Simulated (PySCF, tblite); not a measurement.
# C₄H₁₀O: deprotonation, part 4 of 4

tblite 0.8.0 and PySCF 2.14.0. Atoms count from 0. Earlier steps stand in the parts before.

## 31. Single point (C₄H₁₀O): PBE0-D3(BJ)/def2-SVPD

Geometry: PBE0-D3(BJ)/ma-def2-SVP.

Job settings and geometry (Å):

```
{"job": {"kind": "sp", "xc": "PBE0", "basis": "def2-SVPD", "d3": "d3bj", "grid": 2}, "charge": 0, "multiplicity": 1}
C     -0.285410    -1.264851    -0.636155
C     -0.106162    -0.012268     0.219390
C     -0.478944     1.238387    -0.574605
C      1.321821     0.084470     0.736391
O     -0.922630    -0.104501     1.382032
H      0.368009    -1.242130    -1.521897
H     -0.046656    -2.164464    -0.049376
H     -1.325686    -1.352749    -0.991661
H     -0.374873     2.135203     0.054268
H      0.163581     1.356980    -1.460712
H     -1.523078     1.184127    -0.925582
H      2.036476     0.156189    -0.096850
H      1.570278    -0.803148     1.336878
H      1.436934     0.972631     1.375211
H     -1.843430    -0.167328     1.107123
```

The program printed:

```text
coarse grid: 11632 points
cycle   1  E = -233.1236161163  dE =  2.790e-01  |g| = 6.492e-01  |ddm| = 8.006e+00
cycle   2  E = -233.0405380508  dE =  8.308e-02  |g| = 9.305e-01  |ddm| = 2.539e+00
cycle   3  E = -233.2127938420  dE = -1.723e-01  |g| = 1.009e-01  |ddm| = 1.205e+00
cycle   4  E = -233.2148145767  dE = -2.021e-03  |g| = 2.694e-02  |ddm| = 2.174e-01
cycle   5  E = -233.2149872824  dE = -1.727e-04  |g| = 4.182e-03  |ddm| = 1.018e-01
cycle   6  E = -233.2149905203  dE = -3.238e-06  |g| = 1.777e-03  |ddm| = 1.398e-02
final grid: 109760 points
cycle   7  E = -233.2554458489  dE = -3.782e-05  |g| = 1.093e-02  |ddm| = 2.655e-01
cycle   8  E = -233.2554229633  dE =  2.289e-05  |g| = 1.517e-02  |ddm| = 7.345e-02
cycle   9  E = -233.2554731610  dE = -5.020e-05  |g| = 1.211e-03  |ddm| = 2.858e-02
cycle  10  E = -233.2554734620  dE = -3.010e-07  |g| = 2.323e-04  |ddm| = 2.076e-03
cycle  11  E = -233.2554734730  dE = -1.099e-08  |g| = 6.639e-05  |ddm| = 9.422e-04
cycle  12  E = -233.2554734740  dE = -9.691e-10  |g| = 1.994e-05  |ddm| = 2.904e-04
converged SCF energy = -233.2554734740
```

Run time: 6.5 s. Hardware: 1 thread of Arm Neoverse V2, shared host; peak memory 0.62 GiB.

## 32. Single point (C4H9O−): PBE0-D3(BJ)/def2-SVPD

Geometry: PBE0-D3(BJ)/ma-def2-SVP.

Job settings and geometry (Å):

```
{"job": {"kind": "sp", "xc": "PBE0", "basis": "def2-SVPD", "d3": "d3bj", "grid": 2}, "charge": -1, "multiplicity": 1}
C     -0.277841    -1.264493    -0.641995
C     -0.166782    -0.018582     0.291276
C     -0.470802     1.234430    -0.588010
C      1.327404     0.086732     0.729850
O     -0.988415    -0.104437     1.337178
H      0.387776    -1.232773    -1.528322
H     -0.042752    -2.168086    -0.054134
H     -1.322299    -1.355291    -0.985727
H     -0.375940     2.137129     0.039237
H      0.188777     1.344406    -1.472629
H     -1.517829     1.178018    -0.931298
H      2.046842     0.158401    -0.110974
H      1.579674    -0.798708     1.337836
H      1.444920     0.975120     1.373492
```

The program printed:

```text
coarse grid: 11016 points
cycle   1  E = -232.3665678434  dE =  2.840e-01  |g| = 9.708e-01  |ddm| = 5.873e+00
cycle   2  E = -227.5823359056  dE =  4.784e+00  |g| = 3.216e+00  |ddm| = 3.415e+02
cycle   3  E = -232.5249242785  dE = -4.943e+00  |g| = 5.285e-01  |ddm| = 3.418e+02
cycle   4  E = -232.5854904856  dE = -6.057e-02  |g| = 2.312e-01  |ddm| = 1.145e+00
cycle   5  E = -232.6000822877  dE = -1.459e-02  |g| = 4.159e-02  |ddm| = 7.985e-01
cycle   6  E = -232.6002890642  dE = -2.068e-04  |g| = 2.747e-02  |ddm| = 1.002e-01
cycle   7  E = -232.6004407989  dE = -1.517e-04  |g| = 4.643e-03  |ddm| = 5.136e-02
cycle   8  E = -232.6004461097  dE = -5.311e-06  |g| = 1.035e-03  |ddm| = 1.054e-02
final grid: 104392 points
cycle   9  E = -232.6418389154  dE = -2.438e-05  |g| = 1.149e-02  |ddm| = 1.971e-01
cycle  10  E = -232.6417814443  dE =  5.747e-05  |g| = 2.052e-02  |ddm| = 5.408e-02
cycle  11  E = -232.6418654730  dE = -8.403e-05  |g| = 1.992e-03  |ddm| = 3.461e-02
cycle  12  E = -232.6418664307  dE = -9.577e-07  |g| = 2.377e-04  |ddm| = 5.800e-03
cycle  13  E = -232.6418664437  dE = -1.303e-08  |g| = 9.870e-05  |ddm| = 1.427e-03
cycle  14  E = -232.6418664460  dE = -2.294e-09  |g| = 2.348e-05  |ddm| = 2.689e-04
converged SCF energy = -232.6418664460
```

It took 6 s on 1 thread of Arm Neoverse V2, shared host; peak memory 0.59 GiB.

## 33. Deprotonation: PBE0-D3(BJ)/def2-SVPD

This step combines the energies above: geometries from PBE0-D3(BJ)/ma-def2-SVP, zero-point and thermal terms from GFN2-xTB.

Job settings and geometry (Å):

```
{"job": {"kind": "ac", "geom": {"xc": "PBE0", "basis": "ma-def2-SVP", "d3": "d3bj", "grid": 1}, "level": {"xc": "PBE0", "basis": "def2-SVPD", "d3": "d3bj"}}, "charge": 0, "multiplicity": 1}
C     -0.285410    -1.264851    -0.636155
C     -0.106162    -0.012268     0.219390
C     -0.478944     1.238387    -0.574605
C      1.321821     0.084470     0.736391
O     -0.922630    -0.104501     1.382032
H      0.368009    -1.242130    -1.521897
H     -0.046656    -2.164464    -0.049376
H     -1.325686    -1.352749    -0.991661
H     -0.374873     2.135203     0.054268
H      0.163581     1.356980    -1.460712
H     -1.523078     1.184127    -0.925582
H      2.036476     0.156189    -0.096850
H      1.570278    -0.803148     1.336878
H      1.436934     0.972631     1.375211
H     -1.843430    -0.167328     1.107123
```

Output (the driver's rows laid out field by field):

```text
deprotonation site by site, PBE0-D3(BJ)/def2-SVPD // PBE0-D3(BJ)/ma-def2-SVP

row 1
  formula                 C4H9O
  charge                  -1
  multiplicity            1
  smiles                  CC(C)(C)[O-]
  kept                    yes
  pieces                  1
  point_group             C3v
  atom                    4
  element                 O
  electronic              1611.02
  enthalpy                1578.18
  free_energy             1550.07
  share_gas               1.0
```

It took 13 s on 1 thread of Arm Neoverse V2, shared host; peak memory 0.59 GiB.

Energy needed to remove a proton (kJ/mol, gas phase, 298 K for the thermal columns):

```tsv
site	product	electronic	enthalpy	free energy
O4	CC(C)(C)[O-]	1611.0	1578.2	1550.1
```

## 34. Single point (C4H10O): PBE0-D3(BJ)/6-31G

Geometry: PBE0-D3(BJ)/ma-def2-SVP.

Settings changed since step 33:

```diff
@@ -1,2 +1,2 @@
-{"job": {"kind": "ac", "geom": {"xc": "PBE0", "basis": "ma-def2-SVP", "d3": "d3bj", "grid": 1}, "level": {"xc": "PBE0", "basis": "def2-SVPD", "d3": "d3bj"}}, "charge": 0, "multiplicity": 1}
+{"job": {"kind": "sp", "xc": "PBE0", "basis": "6-31G", "d3": "d3bj", "grid": 2}, "charge": 0, "multiplicity": 1}
 C     -0.285410    -1.264851    -0.636155
```

The program printed:

```text
coarse grid: 11632 points
cycle   1  E = -233.2803100049  dE =  3.895e-01  |g| = 6.716e-01  |ddm| = 3.179e+00
cycle   2  E = -233.2187229725  dE =  6.159e-02  |g| = 8.901e-01  |ddm| = 1.585e+00
cycle   3  E = -233.3787107247  dE = -1.600e-01  |g| = 7.903e-02  |ddm| = 9.664e-01
cycle   4  E = -233.3800513676  dE = -1.341e-03  |g| = 2.227e-02  |ddm| = 9.461e-02
cycle   5  E = -233.3801745571  dE = -1.232e-04  |g| = 1.488e-03  |ddm| = 2.363e-02
cycle   6  E = -233.3801750917  dE = -5.345e-07  |g| = 8.033e-04  |ddm| = 3.487e-03
final grid: 109760 points
cycle   7  E = -233.3366334747  dE = -1.839e-05  |g| = 9.092e-03  |ddm| = 2.201e-02
cycle   8  E = -233.3366211724  dE =  1.230e-05  |g| = 1.186e-02  |ddm| = 2.028e-02
cycle   9  E = -233.3366535699  dE = -3.240e-05  |g| = 1.016e-03  |ddm| = 1.171e-02
cycle  10  E = -233.3366537842  dE = -2.142e-07  |g| = 6.994e-05  |ddm| = 1.025e-03
cycle  11  E = -233.3366537854  dE = -1.273e-09  |g| = 2.078e-05  |ddm| = 1.401e-04
converged SCF energy = -233.3366537854
```

Run time: 1.5 s. Hardware: 1 thread of Arm Neoverse V2, shared host.

## 35. Single point (C4H9O−): PBE0-D3(BJ)/6-31G

Geometry: PBE0-D3(BJ)/ma-def2-SVP.

Job settings and geometry (Å):

```
{"job": {"kind": "sp", "xc": "PBE0", "basis": "6-31G", "d3": "d3bj", "grid": 2}, "charge": -1, "multiplicity": 1}
C     -0.277841    -1.264493    -0.641995
C     -0.166782    -0.018582     0.291276
C     -0.470802     1.234430    -0.588010
C      1.327404     0.086732     0.729850
O     -0.988415    -0.104437     1.337178
H      0.387776    -1.232773    -1.528322
H     -0.042752    -2.168086    -0.054134
H     -1.322299    -1.355291    -0.985727
H     -0.375940     2.137129     0.039237
H      0.188777     1.344406    -1.472629
H     -1.517829     1.178018    -0.931298
H      2.046842     0.158401    -0.110974
H      1.579674    -0.798708     1.337836
H      1.444920     0.975120     1.373492
```

The program printed:

```text
coarse grid: 11016 points
cycle   1  E = -232.5089979285  dE =  4.119e-01  |g| = 1.007e+00  |ddm| = 3.190e+00
cycle   2  E = -229.7623565598  dE =  2.747e+00  |g| = 2.847e+00  |ddm| = 2.073e+01
cycle   3  E = -232.6843139728  dE = -2.922e+00  |g| = 4.750e-01  |ddm| = 2.053e+01
cycle   4  E = -232.7392479926  dE = -5.493e-02  |g| = 1.751e-01  |ddm| = 9.497e-01
cycle   5  E = -232.7476596507  dE = -8.412e-03  |g| = 2.993e-02  |ddm| = 3.706e-01
cycle   6  E = -232.7478817440  dE = -2.221e-04  |g| = 1.250e-02  |ddm| = 6.528e-02
cycle   7  E = -232.7479189518  dE = -3.721e-05  |g| = 2.258e-03  |ddm| = 1.705e-02
cycle   8  E = -232.7479203913  dE = -1.440e-06  |g| = 2.187e-04  |ddm| = 3.603e-03
final grid: 104392 points
cycle   9  E = -232.7054891766  dE = -1.239e-05  |g| = 9.338e-03  |ddm| = 2.101e-02
cycle  10  E = -232.7054611441  dE =  2.803e-05  |g| = 1.484e-02  |ddm| = 3.368e-02
cycle  11  E = -232.7055089514  dE = -4.781e-05  |g| = 1.517e-03  |ddm| = 2.567e-02
cycle  12  E = -232.7055094790  dE = -5.276e-07  |g| = 7.273e-05  |ddm| = 3.125e-03
cycle  13  E = -232.7055094808  dE = -1.845e-09  |g| = 2.587e-05  |ddm| = 2.435e-04
converged SCF energy = -232.7055094808
```

Wall time 1.4 s (1 thread of Arm Neoverse V2, shared host).

## 36. Deprotonation: PBE0-D3(BJ)/6-31G

This step combines the energies above: geometries from PBE0-D3(BJ)/ma-def2-SVP, zero-point and thermal terms from GFN2-xTB.

Job settings and geometry (Å):

```
{"job": {"kind": "ac", "geom": {"xc": "PBE0", "basis": "ma-def2-SVP", "d3": "d3bj", "grid": 1}, "level": {"xc": "PBE0", "basis": "6-31G", "d3": "d3bj"}}, "charge": 0, "multiplicity": 1}
C     -0.285410    -1.264851    -0.636155
C     -0.106162    -0.012268     0.219390
C     -0.478944     1.238387    -0.574605
C      1.321821     0.084470     0.736391
O     -0.922630    -0.104501     1.382032
H      0.368009    -1.242130    -1.521897
H     -0.046656    -2.164464    -0.049376
H     -1.325686    -1.352749    -0.991661
H     -0.374873     2.135203     0.054268
H      0.163581     1.356980    -1.460712
H     -1.523078     1.184127    -0.925582
H      2.036476     0.156189    -0.096850
H      1.570278    -0.803148     1.336878
H      1.436934     0.972631     1.375211
H     -1.843430    -0.167328     1.107123
```

Output (the driver's rows laid out field by field):

```text
deprotonation site by site, PBE0-D3(BJ)/6-31G // PBE0-D3(BJ)/ma-def2-SVP

row 1
  formula                 C4H9O
  charge                  -1
  multiplicity            1
  smiles                  CC(C)(C)[O-]
  kept                    yes
  pieces                  1
  point_group             C3v
  atom                    4
  element                 O
  electronic              1657.07
  enthalpy                1624.22
  free_energy             1596.11
  share_gas               1.0
```

Wall time 3 s (1 thread of Arm Neoverse V2, shared host).

Energy needed to remove a proton (kJ/mol, gas phase, 298 K for the thermal columns):

```tsv
site	product	electronic	enthalpy	free energy
O4	CC(C)(C)[O-]	1657.1	1624.2	1596.1
```

## 37. Results

The summary covers parts 1 to 4.

| quantity | value |
| --- | --- |
| strongest single infrared mode (GFN2-xTB) | 295 cm⁻¹, 117 km/mol |
| zero-point energy (GFN2-xTB) | 83.6 kcal/mol |
| point group | Cs |
| rotational constants (main isotopes) | 4.73, 4.71, 4.53 GHz |
| ΔH of deprotonation, O4 (PBE0-D3(BJ)/ma-def2-TZVP) | 1575.6 kJ/mol |
| ΔH of deprotonation, O4 (TPSSh-D3(BJ)/ma-def2-TZVP) | 1572.6 kJ/mol |
| ΔH of deprotonation, O4 (PBE0-D3(BJ)/pcseg-1) | 1595.6 kJ/mol |
| ΔH of deprotonation, O4 (M06-2X/ma-def2-TZVP) | 1572.6 kJ/mol |
| ΔH of deprotonation, O4 (CAM-B3LYP-D3(BJ)/ma-def2-TZVP) | 1569.4 kJ/mol |
| ΔH of deprotonation, O4 (PBE0-D3(BJ)/6-31+G*) | 1560.6 kJ/mol |
| ΔH of deprotonation, O4 (PBE0-D3(BJ)/ma-def2-SVP) | 1574.3 kJ/mol |
| ΔH of deprotonation, O4 (PBE0-D3(BJ)/def2-SVPD) | 1578.2 kJ/mol |
| ΔH of deprotonation, O4 (PBE0-D3(BJ)/6-31G) | 1624.2 kJ/mol |

In words: No mode is imaginary among the 39: a minimum at this level. The strongest single mode, at 295 cm⁻¹, moves mainly H14. GFN2-xTB is a fitted tight-binding method: band positions and strengths are rough. Its intensities can rank the bands wrongly. Over 2 steps the energy fell by 0.034 eV; of the close pairs, C2–H9 changed most, 1.086 to 1.101 Å (PBE0/ma-def2-SVP). The ΔH of deprotonation at O4 is 1575.6 kJ/mol at PBE0-D3(BJ)/ma-def2-TZVP; zero-point and thermal terms move it by -32.9 kJ/mol from the electronic value. pcseg-1 has no diffuse functions, so free anions lie too high and their energies here are off. 6-31G has no diffuse functions, so free anions lie too high and their energies here are off.
